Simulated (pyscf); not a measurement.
One elimination on the singlet surface with elements of a group swapped. ωB97M-D3(BJ)/def2-TZVP, kcal/mol, from the reactant's lowest minimum found. Structures and frequencies: ωB97X-D3(BJ)/def2-SVP in PySCF.

```csv
step,barrier,reaction energy,imaginary mode (i cm⁻¹)
HO–Ti(OH)(F)–F -> H₂O + O=Ti(F)–F,(withheld),(withheld),1585
HO–Hf(OH)(F)–F -> H₂O + O=Hf(F)–F,54.8,+87.5,1057
```

### Question
What belongs in the gaps?

### Answer

- HO–Ti(OH)(F)–F -> H₂O + O=Ti(F)–F, barrier: 38.7
- HO–Ti(OH)(F)–F -> H₂O + O=Ti(F)–F, reaction energy: +55.3

Row 1: On the product side the descent ends in an adduct with a O–Ti contact, 35.1 kcal/mol under the separated species and 17.2 kcal/mol under the saddle at ωB97X-D3(BJ)/def2-TZVP. Row 2: On the product side the descent ends in an adduct with a Hf–O contact, 39.5 kcal/mol under the separated species and 4.7 kcal/mol under the saddle at ωB97X-D3(BJ)/def2-TZVP. Each row is the saddle that its search found. Elements past Kr carry the def2 core potentials, without spin-orbit coupling.
